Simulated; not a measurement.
**triplet CHFO at 6 levels**

Wanted: a comparison of 6 runs (U-r2SCAN0/STO-3G, U-revPBE/STO-3G, UBHLYP/STO-3G, UHSE06/STO-3G, USVWN5/STO-3G, UCCSD(T)/STO-3G) of triplet CHFO. 

The results are computed with an electronic-structure code.

62 further runs of the same task are left out: 2 that didn't finish, 60 set aside as unsound or not needed.

**1. The molecule**

CHFO: 4 atoms, total charge 0, spin state triplet. SMILES of the parent species: `O=CF`. The shape is that of a PBE0-D4/def2-TZVP optimisation. That shape belongs to the parent species and isn't relaxed for this state.

Bond lengths: O1–C2 1.174 Å, C2–F3 1.336 Å, C2–H4 1.097 Å. Angles: O1–C2–F3 122.9°, O1–C2–H4 127.8°, F3–C2–H4 109.3°.

**2. A single-point energy at U-r2SCAN0/STO-3G (run 1)**

Input file input.yaml:

```yaml
basis:
  gaussian:
    orbitals: STO-3G
crystal:
  periodic: [false, false, false]
  atoms:
    - {symbol: O, position_ang: [-0.889340, 0.201180, 0.827740]}
    - {symbol: C, position_ang: [-0.046400, 0.067520, 0.021620]}
    - {symbol: F, position_ang: [0.585200, -1.091810, -0.181820]}
    - {symbol: H, position_ang: [0.350540, 0.823120, -0.667550]}
magnetization:
  spin_polarized: true
  initial_magnetization: 2
hamiltonian:
  xc: {name: r2SCAN0}
accuracy: high
```

Launch:

```console
dft run input.yaml --threads 1 --pin off --max-ram 3480MiB --events-out events.jsonl --progress --plain --runs-dir runs
```

Output:

```text
Warning: RAYON_NUM_THREADS=1 ignored (pool sized by the plan → 1); use --threads N
Functional definition: r2SCAN0
  name "r2SCAN0"
  parameter a = 0.25
  parameter k0 = 0.174
  parameter k1 = 0.065
  parameter a1 = 4.9479
  exchange = (1 - a)*r2scan_x(k0 = k0, k1 = k1, a1 = a1) + a*exact_x
  correlation = r2scan_c
273 factors; integrals over basis functions are off by at most 4.8e-8 eV
mean field evaluation 1: about -5727.7493 eV, gradient 7.5e0 eV
mean field evaluation 2: about -5728.0982 eV, gradient 6.0e0 eV
mean field evaluation 4: about -5728.3231 eV, gradient 6.1e-1 eV
mean field evaluation 8: about -5728.3327 eV, gradient 2.1e-2 eV
mean field evaluation 16: about -5728.3327 eV, gradient 6.5e-6 eV
mean field -5728.33271830 eV, -210.5123445943 hartree, gradient 1.6e-8 eV, S^2 2.003025; 1 other end points of the search recorded, 0 dependent functions left out
reference -5728.33271860 eV, -210.5123446052 hartree; 13, 11 occupied and 3, 5 virtual orbitals, 273 factors
Total energy: -5728.33271860 eV, -210.5123446052 hartree
```

Wall time 4.2 s (1 thread of Intel Xeon Platinum 8259CL at 2.50GHz (Skylake/Cascade Lake), shared host); peak memory 0.21 GiB.

**3. The energy at U-revPBE/STO-3G (run 2)**

Input file molecule.yaml:

```yaml
crystal:
  periodic: [false, false, false]
  atoms:
    - {symbol: O, position_ang: [-0.889340, 0.201180, 0.827740]}
    - {symbol: C, position_ang: [-0.046400, 0.067520, 0.021620]}
    - {symbol: F, position_ang: [0.585200, -1.091810, -0.181820]}
    - {symbol: H, position_ang: [0.350540, 0.823120, -0.667550]}
basis:
  gaussian:
    orbitals: STO-3G
hamiltonian:
  xc: {name: revPBE}
magnetization:
  spin_polarized: true
  initial_magnetization: 2
accuracy: high
```

Launch:

```console
dft run molecule.yaml --threads 1 --pin off --max-ram 3480MiB --events-out events.jsonl --progress --plain --runs-dir runs
```

Output:

```text
Warning: RAYON_NUM_THREADS=1 ignored (pool sized by the plan → 1); use --threads N
Functional definition: revPBE
  name "revPBE"
  parameter kappa = 1.245
  parameter beta = 0.06672455060314922
  exchange = pbe_x(kappa = kappa, mu = beta*pi^2/3)
  correlation = pbe_c(beta = beta)
273 factors; integrals over basis functions are off by at most 4.8e-8 eV
mean field evaluation 1: about -5719.5557 eV, gradient 3.1e1 eV
mean field evaluation 2: about -5651.2349 eV, gradient 1.1e2 eV
mean field evaluation 4: about -5727.9682 eV, gradient 1.2e1 eV
mean field evaluation 8: about -5728.8439 eV, gradient 1.2e-1 eV
mean field evaluation 16: about -5728.8440 eV, gradient 3.2e-6 eV
mean field evaluation 32: about -5728.8440 eV, gradient 2.9e-4 eV
mean field -5728.84397753 eV, -210.5311330242 hartree, gradient 3.2e-8 eV, S^2 2.000912; 7 other end points of the search recorded, 0 dependent functions left out
reference -5728.84397891 eV, -210.5311330751 hartree; 13, 11 occupied and 3, 5 virtual orbitals, 273 factors
Total energy: -5728.84397891 eV, -210.5311330751 hartree
```

Wall time 2.9 s (1 thread of Intel Xeon Platinum 8259CL at 2.50GHz (Skylake/Cascade Lake), shared host); peak memory 0.13 GiB.

Runs 3 to 5 aren't shown in full; the table further down has their settings and results.

**4. The energy at UCCSD(T)/STO-3G (run 6)**

Input file job.yaml:

```yaml
crystal:
  periodic: [false, false, false]
  atoms:
    - {symbol: O, position_ang: [-0.889340, 0.201180, 0.827740]}
    - {symbol: C, position_ang: [-0.046400, 0.067520, 0.021620]}
    - {symbol: F, position_ang: [0.585200, -1.091810, -0.181820]}
    - {symbol: H, position_ang: [0.350540, 0.823120, -0.667550]}
basis:
  gaussian: {orbitals: STO-3G}
magnetization: {spin_polarized: true, initial_magnetization: 2}
correlation: {method: ccsd_t, frozen_orbitals: {C: 1, F: 1, H: 0, O: 1}}
accuracy: high
scf: {omitted_lower_state_checks: [cluster_reference, increment]}
```

Launch:

```console
dft run job.yaml --threads 1 --pin off --max-ram 3480MiB --events-out events.jsonl --progress --plain --runs-dir runs
```

Output:

```text
Warning: RAYON_NUM_THREADS=1 ignored (pool sized by the plan → 1); use --threads N
[... 13 lines left out ...]
3 core orbitals not correlated: weight in the atoms' cores, before any rotation towards them, 1.000 or more for the frozen orbitals, at most 0.000 for the correlated occupied ones
[... 29 lines left out ...]
Total energy: -5708.75171213 eV, -209.7927558899 hartree
Checks for a lower state left out: cluster_reference, increment
```

Run time: 0.4 s. Hardware: 1 thread of Intel Xeon Platinum 8259CL at 2.50GHz (Skylake/Cascade Lake), shared host.

**5. Overview of the runs**

```tsv
run	level	frozen core orbitals	energy (Eh)	⟨S²⟩	wall time
1	U-r2SCAN0/STO-3G	–	-210.512345	2.003	4.2 s
2	U-revPBE/STO-3G	–	-210.531133	2.001	2.9 s
3	UBHLYP/STO-3G	–	-210.520056	2.003	2 s
4	UHSE06/STO-3G	–	-210.391299	2.002	2.2 s
5	USVWN5/STO-3G	–	-209.021805	2.001	1.5 s
6	UCCSD(T)/STO-3G	3	-209.792756	2.005	0.4 s
```

**6. Results**

| quantity | value |
| --- | --- |
| run 6: total energy | -209.79276 Eh |
| run 6: correlation energy (3 core orbitals frozen) | -95.3 mEh |
| run 6: (T) correction | -2.10 mEh |
| run 6: ⟨S²⟩ of the reference determinant | 2.005 |
| run 6: T1 diagnostic | 0.016 |

What this shows: Totals of different functionals can't be ranked against each other. In runs 1, 2, 3, 4, 5, 6 the basis is minimal, so the values are rough. All runs together took 13 s, the longest 4.2 s.
